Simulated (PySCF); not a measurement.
Isomers of C6H7N, mass 93.058 u with the commonest isotopes. Computed with CAM-B3LYP/def2-SVPD in PySCF (dipole) on a GFN2-xTB geometry, gas phase. One conformer each, none proved a minimum here; rigid rotors.

**Question.** Order these by radius of gyration √(Σ m r²/M), largest first.
A. `Cc1ccccn1`
B. `[CH2:1]=[CH:2][CH2:3]/[CH:4]=[CH:5]\[C:6]#[N:7]` with C1–C2–C3–C4 113°, C2–C3–C4–C5 116°
C. `[N:1]#[C:2]/[CH:3]=[CH:4]\[CH:5]1[CH2:6][CH2:7]1` with C3–C4–C5–C6 -146°

**Answer.** B (2.200 Å), C (2.076 Å), A (1.719 Å).

**Question.** Order these by out-of-plane moment Σ m c² = (Ia + Ib − Ic)/2, largest first.
A. `Cc1ccccn1`
B. `[N:1]#[C:2]/[CH:3]=[CH:4]\[CH:5]1[CH2:6][CH2:7]1` with C3–C4–C5–C6 -146°
C. `NC1=CC=CC=C1`
D. `[CH2:1]=[CH:2][CH2:3]/[CH:4]=[CH:5]\[C:6]#[N:7]` with C1–C2–C3–C4 113°, C2–C3–C4–C5 116°

**Answer.** B (19.70 u·Å²), D (13.94 u·Å²), A (1.56 u·Å²), C (0.16 u·Å²).

**Question.** Order these by dipole moment, smallest first.
A. `[CH2:1]=[CH:2][CH2:3]/[CH:4]=[CH:5]\[C:6]#[N:7]` with C1–C2–C3–C4 113°, C2–C3–C4–C5 116°
B. `Cc1cccnc1`
C. 4-methylpyridine, `CC1=CC=NC=C1`
D. `c1ccccc1N`
E. `Cc1ccccn1`
F. `[N:1]#[C:2]/[CH:3]=[CH:4]\[CH:5]1[CH2:6][CH2:7]1` with C3–C4–C5–C6 -146°

**Answer.** D (1.60 D), E (1.98 D), B (2.51 D), C (2.77 D), A (4.15 D), F (4.62 D).

| SMILES | point group | Ia (u·Å²) | Ib (u·Å²) | Ic (u·Å²) | κ | μa (D) | μb (D) | μc (D) |
| --- | --- | --- | --- | --- | --- | --- | --- | --- |
| C=CC/C=C\C#N | C1 | 69.73 | 394.57 | 436.42 | -0.96 | 3.06 | 2.80 | 0.07 |
| Cc1ccccn1 | Cs | 87.41 | 189.14 | 273.42 | -0.58 | 0.73 | 1.84 | 0.00 |
| Nc1ccccc1 | Cs | 88.89 | 191.44 | 280.01 | -0.57 | 1.37 | 0.00 | 0.83 |
| N#C/C=C\C1CC1 | Cs | 74.57 | 346.01 | 381.18 | -0.95 | 3.90 | 2.48 | 0.01 |
| Cc1cccnc1 | – | 87.47 | 192.68 | 277.02 | -0.60 | 1.59 | 1.94 | 0.04 |
| Cc1ccncc1 | Cs | 85.30 | 196.48 | 278.67 | -0.63 | 2.77 | 0.00 | 0.05 |

Timing: 6 timed runs behind this (TDDFT CAM-B3LYP/def2-SVPD; inputs of 14 atoms) needed 25 to 64 s of wall time each (median 29 s), on one thread of Arm Neoverse N1 (where recorded). Some hosts were shared with other jobs.
